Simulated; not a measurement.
Two isomers of C3H4OS: A = `C#CC(O)S`, B = `C=CSC=O`.

Calculated with an electronic-structure code (gas phase, PBE0-D4/def2-TZVP geometries, no zero-point term in ΔE). CBS: MP2 limit from def2 TZ/QZ plus the TZ coupled-cluster correction, frozen cores. Functionals use def2-TZVPP. B3LYP here is the variant with VWN-RPA as its local correlation; programs differ in this. Each species was taken in one conformer, which may not be the lowest.

A:

```xyz
9

C     0.944    0.520   -1.652
C     0.302    0.452   -0.640
C    -0.432    0.335    0.610
O     0.404    0.197    1.720
S    -1.706   -0.979    0.460
H     1.505    0.593   -2.554
H    -1.011    1.244    0.789
H     0.969   -0.570    1.582
H    -0.974   -1.793   -0.316
```

B:

```xyz
9

C    -1.712   -0.185   -0.864
C    -0.593   -0.201   -0.153
S     0.749    0.869   -0.463
C     1.873    0.347    0.790
O     1.689   -0.518    1.597
H    -2.514   -0.873   -0.626
H    -1.870    0.498   -1.691
H    -0.424   -0.879    0.676
H     2.803    0.940    0.735
```

(1) Which is lower in electronic energy at CCSD(T)/CBS, and by how much? (Estimate.)

(2) Give E(B) − E(A) in kcal/mol with CCSD(T)/def2-TZVPP, B2PLYP, CCSD(T)/def2-SVP, B3LYP, B3LYP-D4, MP2/def2-TZVPP, LDA (SPW92). (An estimate is asked.)

(3) Does the order hold for the free energy at 298.15 K (harmonic terms from PBE0-D4)? (Best estimate.)

Largest T1 diagnostic: 0.016.

## Answers

(1) Computed: B, by 30.5 kcal/mol.

(2) Computed: CCSD(T)/def2-TZVPP -31.0, B2PLYP -33.6, CCSD(T)/def2-SVP -34.1, B3LYP -35.6, B3LYP-D4 -35.6, MP2/def2-TZVPP -29.5, LDA (SPW92) -35.8. None reverses the order clearly.

(3) Computed: Yes: G(B) − G(A) = -29.1 kcal/mol, for one conformer each.

Leaving LDA and LC-ωPBE aside and taking each functional with its dispersion term where it has one, the values, not all of them listed here, spread over 7.3 kcal/mol, from revPBE-D4 to ωB97M-V. LDA lies +2.4 kcal/mol from PBE without D4. From r2SCAN to r2SCAN0 (25 % exact exchange), in def2-TZVPP and without D4, E(B) − E(A) moves by +2.5 kcal/mol.

Wall-clock times of runs on species here (9 atoms): revPBE-D4/def2-TZVPP single point (2 runs), 2.7 to 3.1 s each; PBE-D4/def2-TZVPP single point (2 runs), 3.5 to 3.8 s each; CCSD(T)/def2-SVP single point (2 runs), 5 to 6.5 s each; B97M-V/def2-TZVPP single point (2 runs), 12 to 15 s each; PBE0-D4/def2-TZVP relaxation (2 runs), 41 to 44 s each; PBE0-D4/def2-TZVP vibrational analysis (2 runs), 2.9 to 3.2 min each. They ran on 2 threads of Arm Neoverse V1. The hosts were shared, so the times are rough. The program was a development build.
